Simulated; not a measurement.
`C/C(F)=C(/C)F` + H₂ → `C/C(F)=C\F` + CH₄ at 298.15 K and 1 bar (hydrogenolysis of a C–C bond).

Gas-phase electronic energies from the program, PBE0-D4/def2-TZVP geometries. CBS: MP2 limit from def2 TZ/QZ plus the TZ coupled-cluster correction, frozen cores. This one scheme is used for every species. Double bonds are as drawn, so ΔE can hold a change between cis and trans.

```csv
species,CCSD(T)/CBS energy (Eh),H − E (kJ/mol),S (J/(mol·K))
`C/C(F)=C(/C)F`,-355.37845,264.0,330.5
H₂,-1.17544,35.1,130.4
`C/C(F)=C\F`,-316.10793,187.0,304.9
CH₄,-40.46206,127.4,186.2
```

H − E and S are ideal-gas, rigid-rotor, harmonic terms from PBE0-D4/def2-TZVP. For small species the MP2-based limit differs from directly extrapolated CCSD(T) by up to some mEh (0.8 for H₂); such offsets cancel only in part. 1 Eh = 2625.50 kJ/mol, R = 8.31446 J/(mol·K).

Q: By hand: ΔE, ΔH, ΔS and ΔG.

A: ΔE = (-316.10793) + (-40.46206) − (-355.37845) − (-1.17544) = -0.01610 Eh = -42.3 kJ/mol. Δ(H − E) = 187.0 + 127.4 − 264.0 − 35.1 = 15.3, so ΔH = -27.0 kJ/mol. ΔS = 304.9 + 186.2 − 330.5 − 130.4 = 30.2 J/(mol·K). ΔG = -27.0 − 298.15 × (30.2)/1000 = -36.0 kJ/mol.

Q: By hand: the equilibrium constant, and the temperature at which ΔG would vanish if ΔH and ΔS stayed fixed.

A: log₁₀ K = −ΔG/(RT ln 10) = 6.3. ΔH and −TΔS have one sign here, so there is no such temperature.

TΔS isn't small against ΔH here. A doubt of 5 kJ/mol in ΔE shifts log₁₀ K by 0.9 here. These are equilibria of isolated gas molecules and say nothing of rates. Largest T1 diagnostic: 0.012 (customary marks: 0.02 for closed shells, 0.045 for open ones).

Wall times of runs on species here (2 to 12 atoms): PBE0-D4/def2-TZVP relaxation (4 runs), 0.15 to 24 s each; PBE0-D4/def2-TZVP vibrational analysis (4 runs), 0.15 s to 3.1 min each. They ran on 2 to 4 threads of Arm Neoverse V1 (where recorded). Some hosts were shared, and the program was a development build.
